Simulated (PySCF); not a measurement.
# Telling isomers of C$_{4}$H$_{8}$O apart by NMR

Method: shielding tensors at PBE0/pcSseg-1 (GIAO), GFN2-xTB structure, spin–spin couplings from B3LYP/pcJ-1 (spin–dipole term left out of most H,H and C,H couplings), in PySCF (one computed conformer, equivalent nuclei averaged, non-relativistic, gas phase).

Chemical shifts δ = σref − σ; TMS for $^{1}$H (31.72 ppm) and $^{13}$C (186.93 ppm), all at this level. Multiplet labels drop J under 1 Hz and among equivalent protons, and merge close values. Unscaled 3J(H,H) run several per cent high. Vicinal couplings that depend on rotamer populations or ring flexing (ring, CH–CH, X–H and H–F types) are those of the one conformer. Shifts are as computed. Against solution values, carbons near 30 ppm lie about +3 ppm off and those near 130 ppm about +5 ppm. Of 1211 compounds with measured shifts, 218 miss one by over three times the rms of a fit or turn the order of signals round; such compounds aren't used in these exercises. OH and NH positions are gas-phase values without hydrogen bonding to other molecules.

(1) Tabulate the signals of `OC1CCC1`, `C/C=C/OC` and their relative energies.

(2) What is the quickest way to tell OC1CCC1 from C/C=C/OC?

Answers

(1) 
```tsv
SMILES	carbon types	δC	δH	E rel. (kcal/mol)
OC1CCC1	1×CH 3×CH2	69.9, 32.6, 12.0	4.54 (ttd, 1H), 2.30 (m, 2H), 2.06 (m, 2H), 1.81 (m, 1H), 1.63 (m, 1H), 0.63 (br s, 1H)	0.0
C/C=C/OC	2×CH 2×CH3	155.4, 98.9, 55.6, 16.6	6.59 (dq, 1H), 4.49 (dq, 1H), 3.60 (s, 3H), 1.73 (dd, 3H)	3.1
```

Energies are electronic energies at PBE0/pcSseg-1 on these geometries, without zero-point or thermal terms, each for the one conformer computed, which needn't be the lowest.

(2) Count the carbon signals: 3 against 4. The first has an sp3 CH2 in a ring at 32.6 ppm, the second an alkene carbon bearing oxygen (CH) at 155.4 ppm. Their most deshielded carbons lie at 69.9 and 155.4 ppm. In the proton spectra the most deshielded non-exchanging signals are 4.54 (ttd, J = 8.2, 6.7, 1.3 Hz, 1H) and 6.59 (dq, J = 13.6, 1.9 Hz, 1H).

Wall time of the runs with 13 atoms in the input: PBE0/pcSseg-1 NMR shielding (2 runs), 9 to 26 s each; B3LYP/pcJ-1 indirect spin-spin coupling (2 runs), 19 to 43 s each. They ran on one thread (processor not recorded). The times give a sense of scale, and aren't a controlled comparison.
